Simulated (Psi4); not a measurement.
CHO (SMILES [CH-]=O), charge -1, singlet, at the geometry of the source list (a gas-phase anion, which may not be bound at this level); MP2.5/STO-3G in Psi4.

The Psi4 input:
```
memory 2 GB

molecule mol {
-1 1
O     0.000000    0.311463    1.009260
C     0.000000    0.311463   -0.210855
H     0.000000   -0.622927   -0.798405
}

set {
  basis sto-3g
  reference rhf
}

energy('mp2.5')
print_variables()
```

Output, abridged:

```
    Information: MP2.5 default algorithm changed to DF in August 2020. Use `set mp_type conv` for previous behavior.
    For method 'MP2.5', SCF Algorithm Type (re)set to DISK_DF.

   => Loading Basis Set <=

    Name: STO-3G
    Role: ORBITAL
    Keyword: BASIS

         ---------------------------------------------------------
                                   SCF
               by Justin Turney, Rob Parrish, Andy Simmonett
                          and Daniel G. A. Smith
                              RHF Reference
         ---------------------------------------------------------

  ==> Geometry <==

    Molecular point group: cs
    Full point group: Cs

    Geometry (in Angstrom), charge = -1, multiplicity = 1:

       Center              X                  Y                   Z               Mass
    ------------   -----------------  -----------------  -----------------  -----------------
         O           -0.032469402655    -0.567642582547     0.000000000000    15.994914619570
         C           -0.032469402655     0.652472417453     0.000000000000    12.000000000000
         H            0.901920597345     1.240022417453     0.000000000000     1.007825032230

  Running in cs symmetry.

  Rotational constants: A =     23.20911  B =      1.41243  C =      1.33141 [cm^-1]
  Rotational constants: A = 695791.59325  B =  42343.62509  C =  39914.55445 [MHz]
  Nuclear repulsion =   25.775123084387761

  Charge       = -1
  Multiplicity = 1
  Electrons    = 16
  Nalpha       = 8
  Nbeta        = 8

  ==> Algorithm <==

  SCF Algorithm Type is DISK_DF.
  DIIS enabled.
  MOM disabled.
  Fractional occupation disabled.
  Guess Type is SAD.
  Energy threshold   = 1.00e-08
  Density threshold  = 1.00e-08
  Integral threshold = 1.00e-12

  ==> Primary Basis <==

  Basis Set: STO-3G
    Blend: STO-3G
    Number of shells: 7
    Number of basis functions: 11
    Number of Cartesian functions: 11
    Spherical Harmonics?: true
    Max angular momentum: 1

   => Loading Basis Set <=

    Name: (STO-3G AUX)
    Role: JKFIT
    Keyword: DF_BASIS_SCF

  ==> Integral Setup <==

  ==> DiskDFJK: Density-Fitted J/K Matrices <==

    J tasked:                  Yes
    K tasked:                  Yes
    wK tasked:                  No
    Integrals threads:           1
    Algorithm:                Core
    Integral Cache:           SAVE
    Schwarz Cutoff:          1E-12
    Fitting Condition:       1E-10

   => Auxiliary Basis Set <=

  Basis Set: (STO-3G AUX)
    Blend: DEF2-UNIVERSAL-JKFIT
    Number of shells: 56
    Number of basis functions: 170
    Number of Cartesian functions: 202
    Spherical Harmonics?: true
    Max angular momentum: 4

  Minimum eigenvalue in the overlap matrix is 2.5281284793E-01.
  Reciprocal condition number of the overlap matrix is 1.3334480132E-01.
    Using symmetric orthogonalization.

  ==> Pre-Iterations <==

  SCF Guess: Superposition of Atomic Densities via on-the-fly atomic UHF (no occupation information).

   -------------------------
    Irrep   Nso     Nmo
   -------------------------
     A'         9       9
     A"         2       2
   -------------------------
    Total      11      11
   -------------------------

  ==> Iterations <==

                           Total Energy        Delta E     RMS |[F,P]|

   @DF-RHF iter SAD:  -110.38306619920027   -1.10383e+02   0.00000e+00
   @DF-RHF iter   1:  -111.45248433719870   -1.06942e+00   2.62597e-02 DIIS/ADIIS
   @DF-RHF iter   2:  -111.48985027854602   -3.73659e-02   1.35341e-02 DIIS/ADIIS
   @DF-RHF iter   3:  -111.49820348942434   -8.35321e-03   1.83339e-03 DIIS/ADIIS
   @DF-RHF iter   4:  -111.49851097803429   -3.07489e-04   3.98846e-04 DIIS/ADIIS
   @DF-RHF iter   5:  -111.49852817730800   -1.71993e-05   1.20193e-04 DIIS/ADIIS
   @DF-RHF iter   6:  -111.49853003080457   -1.85350e-06   2.25727e-05 DIIS
   @DF-RHF iter   7:  -111.49853008296125   -5.21567e-08   1.86140e-06 DIIS
   @DF-RHF iter   8:  -111.49853008328751   -3.26253e-10   2.29582e-07 DIIS
   @DF-RHF iter   9:  -111.49853008329364   -6.13909e-12   4.55772e-08 DIIS
   @DF-RHF iter  10:  -111.49853008329399   -3.41061e-13   4.03137e-09 DIIS
  Energy and wave function converged.

  ==> Post-Iterations <==

    Orbital Energies [Eh]
    ---------------------

    Doubly Occupied:

[...]
    Virtual:

[...]
    Final Occupation by Irrep:
             Ap   App
    DOCC [     7,    1 ]
    NA   [     7,    1 ]
    NB   [     7,    1 ]

  @DF-RHF Final Energy:  -111.49853008329399

   => Energetics <=

    Nuclear Repulsion Energy =             25.7751230843877615
    One-Electron Energy =                -211.6388402895744605
    Two-Electron Energy =                  74.3651871218927170
    Total Energy =                       -111.4985300832939856

Computation Completed

Properties will be evaluated at   0.000000,   0.000000,   0.000000 [a0]

Properties computed using the SCF density matrix

 Multipole Moments:

 ------------------------------------------------------------------------------------
     Multipole            Electronic (a.u.)      Nuclear  (a.u.)        Total (a.u.)
 ------------------------------------------------------------------------------------

 L = 1.  Multiply by 2.5417464519 to convert [e a0] to [Debye]
 Dipole X            :         -0.5653518            0.8453670            0.2800152
 Dipole Y            :         -1.7162031            1.1597557           -0.5564474
 Dipole Z            :          0.0000000            0.0000000            0.0000000
 Magnitude           :                                                    0.6229303

 ------------------------------------------------------------------------------------

  A requested method does not make use of molecular symmetry: further calculations in C1 point group.

  Constructing Basis Sets for DFOCC...

   => Loading Basis Set <=

    Name: (STO-3G AUX)
    Role: JKFIT
    Keyword: DF_BASIS_SCF

   => Loading Basis Set <=

    Name: (STO-3G AUX)
    Role: RIFIT
[...]
  DIE_IF_NOT_CONVERGED          => (empty)
[...]
  INTEGRAL_PACKAGE              => (empty)
  LEVEL_SHIFT                   => (empty)
  LINEQ_SOLVER                  => (empty)
  LITERAL_CFOUR                 => (empty)
  LS_THC_BASIS_TOLERANCE        => (empty)
  LS_THC_DF                     => (empty)
  LS_THC_PRUNING_SCHEME         => (empty)
  LS_THC_RADIAL_POINTS          => (empty)
  LS_THC_SPHERICAL_POINTS       => (empty)
  LS_THC_S_EPSILON              => (empty)
  LS_THC_WEIGHTS_TOLERANCE      => (empty)
  MAT_NUM_COLUMN_PRINT          => (empty)
  MAX_MOGRAD_CONVERGENCE        => (empty)
  MAX_RADIAL_MOMENT             => (empty)
  MBIS_D_CONVERGENCE            => (empty)
  MBIS_MAXITER                  => (empty)
  MBIS_PRUNING_SCHEME           => (empty)
  MBIS_RADIAL_POINTS            => (empty)
  MBIS_SPHERICAL_POINTS         => (empty)
  MOLDEN_WITH_VIRTUAL           => (empty)
  MOLDEN_WRITE                  => (empty)
  MO_DIIS_NUM_VECS              => (empty)
  MO_MAXITER                    => (empty)
  MO_STEP_MAX                   => (empty)
  MP2_AMP_TYPE                  => (empty)
  MP2_OS_SCALE                  => (empty)
  MP2_SOS_SCALE                 => (empty)
  MP2_SOS_SCALE2                => (empty)
  MP2_SS_SCALE                  => (empty)
  MP2_TYPE                      => (empty)
  MP_TYPE                       => (empty)
  NAT_ORBS                      => FALSE           !
  NUM_FROZEN_DOCC               => (empty)
  NUM_FROZEN_UOCC               => (empty)
  NUM_GPUS                      => (empty)
  OCC_ORBS_PRINT                => (empty)
  OEPROP                        => (empty)
  OO_SCALE                      => (empty)
  OPT_METHOD                    => (empty)
  ORBITAL_OPTIMIZER_PACKAGE     => (empty)
  ORB_OPT                       => FALSE           !
  ORB_RESP_SOLVER               => (empty)
  ORTH_TYPE                     => (empty)
  PARENT_SYMMETRY               => (empty)
  PCG_BETA_TYPE                 => (empty)
  PCG_CONVERGENCE               => (empty)
  PCG_MAXITER                   => (empty)
  PCM                           => (empty)
  PE                            => (empty)
  PPL_TYPE                      => (empty)
  PRINT                         => (empty)
  PRINT_NOONS                   => (empty)
  PROPERTIES                    => (empty)
  PROPERTIES_ORIGIN             => (empty)
  PUREAM                        => (empty)
  QCHF                          => (empty)
  QC_MODULE                     => (empty)
  RAS1                          => (empty)
  RAS2                          => (empty)
  RAS3                          => (empty)
  RAS4                          => (empty)
  READ_SCF_3INDEX               => (empty)
  REGULARIZATION                => (empty)
  REG_PARAM                     => (empty)
  RELATIVISTIC                  => (empty)
  REMP_A                        => (empty)
  RESTRICTED_DOCC               => (empty)
  RESTRICTED_UOCC               => (empty)
  RMS_MOGRAD_CONVERGENCE        => (empty)
  R_CONVERGENCE                 => (empty)
  SCF_TYPE                      => DISK_DF         !
  SCREENING                     => (empty)
  SCS_TYPE                      => (empty)
  SOCC                          => (empty)
  SOS_TYPE                      => (empty)
  TRIPLES_IABC_TYPE             => (empty)
  WFN                           => (empty)
  WFN_TYPE                      => DF-OMP2.5       !
  WRITER_FILE_LABEL             => (empty)
  ZORA_BASIS_TOLERANCE          => (empty)
  ZORA_NR_DEBUG                 => (empty)
  ZORA_PRUNING_SCHEME           => (empty)
  ZORA_RADIAL_POINTS            => (empty)
  ZORA_SPHERICAL_POINTS         => (empty)

	For this residual convergence, default PCG convergence is:     1.00e-07
	For this energy convergence, default residual convergence is:     3.16e-07

 ==============================================================================
 ==============================================================================
 ==============================================================================

                    DF-MP2.5
              Program Written by Ugur Bozkaya
              Latest Revision September 9, 2017

 ==============================================================================
 ==============================================================================
 ==============================================================================

	MO spaces...

	 FC   OCC   VIR   FV
	----------------------
	  0    8     3    0

	Number of basis functions in the DF-CC basis: 110

	Total memory requirement for DF+CC int:      0.10 MB

	Computing DF-MP2 energy ...
	=======================================================================
	Nuclear Repulsion Energy (a.u.)    :    25.77512308438776
	DF-HF Energy (a.u.)                :  -111.49853008329399
	REF Energy (a.u.)                  :  -111.49853008329399
	DF-MP2 Correlation Energy (a.u.)   :    -0.09107330248813
	DF-MP2 Total Energy (a.u.)         :  -111.58960338578211
	=======================================================================

	=======================================================================
	================ MP2.5 FINAL RESULTS ==================================
	=======================================================================
	Nuclear Repulsion Energy (a.u.)    :    25.77512308438776
	SCF Energy (a.u.)                  :  -111.49853008329399
	REF Energy (a.u.)                  :  -111.49853008329399
	DF-MP3 Correlation Energy (a.u.)   :    -0.10277633794993
	DF-MP3 Total Energy (a.u.)         :  -111.60130642124392
	DF-MP2.5 Correlation Energy (a.u.) :    -0.09692482021902
	DF-MP2.5 Total Energy (a.u.)       :  -111.59545490351302
	=======================================================================

  Variable Map:
  ----------------------------------------------------------------------------
[...]
  Array Variable Map:
  ----------------------------------------------------------------------------
[...]
[...]
```
